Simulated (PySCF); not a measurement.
Compound: C4H5FO.
SMILES with atom numbers: `[F:1][C@@H:2]1[CH:3]=[CH:4][O:5][CH2:6]1`

Structure used (GFN2-xTB), in Å, numbered top down from 1:
```
atom  x, y, z in Å
F1    -0.3867   -1.0342    1.7243
C2    -0.2478   -0.8334    0.3564
C3     1.1300   -0.3619   -0.0010
C4     1.0345    0.8687   -0.4917
O5    -0.2224    1.3555   -0.5882
C6    -1.1121    0.3549   -0.0998
H7    -0.5322   -1.7892   -0.0976
H8     2.0152   -0.9368    0.1708
H9     1.8064    1.5312   -0.8390
H10   -1.8021    0.0852   -0.9027
H11   -1.6773    0.7626    0.7425
```

NICS = −σ at a ghost point: NICS(0) at the centroid of the ring atoms, NICS(1) 1 Å to either side along the normal of their mean plane, zz for the tensor component along that normal. Level: GIAO PBE0/pcSseg-1 (PySCF, non-relativistic, gas phase) on the GFN2-xTB geometry, one conformer.

Ring bond lengths (Å), with Mayer bond orders in brackets: C2–C3 1.499 (1.04), C3–C4 1.328 (1.75), C4–O5 1.351 (1.05), O5–C6 1.425 (0.89), C6–C2 1.539 (1.02).

Question: Give the NICS values of each ring in ppm.

Answer: 
```json
{"ring": "C2–C3–C4–O5–C6", "type": "5-membered ring with O; formal bonds 1 double, 4 single", "NICS(0)": "-4.7", "NICS(1), two faces": "-4.2 / -2.5", "NICS(1)zz, two faces": "-7.1 / -3.6", "rms pucker (Å)": "0.01", "centre to ring atoms, mean (Å)": "1.21"}
```

Question: What can be read from them?

Answer: 
- C2–C3–C4–O5–C6: mean NICS(1)zz -5.4 ppm, shielded. C2, C6 have four or more neighbours, and the NICS criterion for π rings isn't applied. The two faces differ by 3.5 ppm, so no symmetry operation interchanges them.

Question: What is the mean of the two in-plane components of NICS at the second NICS(1) probe listed for ring C2–C3–C4–O5–C6, 1 Å off the ring?

Answer: The isotropic value is a third of the trace: (3 × -2.5 − (-3.6))/2 = -1.9 ppm.

Question: How shielded are the nuclei of the rings and their hydrogens (means over atoms taken as equivalent)?

Answer: 
| atoms | environment | σ isotropic (ppm) |
| --- | --- | --- |
| C2 | sp3 C–F carbon | 87.4 |
| C3 | alkene CH carbon | 81.9 |
| C4 | vinylic carbon bearing oxygen | 25.7 |
| O5 | cyclic ether oxygen | 191.8 |
| C6 | sp3 carbon bound to oxygen | 108.4 |
| H7 | methine hydrogen | 25.48 |
| H8 | vinylic hydrogen | 26.25 |
| H9 | vinylic hydrogen | 25.03 |
| H10 | methylene hydrogen | 27.18 |
| H11 | methylene hydrogen | 27.10 |

On one thread of an Arm Neoverse V1 (shared host), this took 11 s wall. This is the whole shielding run at PBE0/pcSseg-1, SCF included.
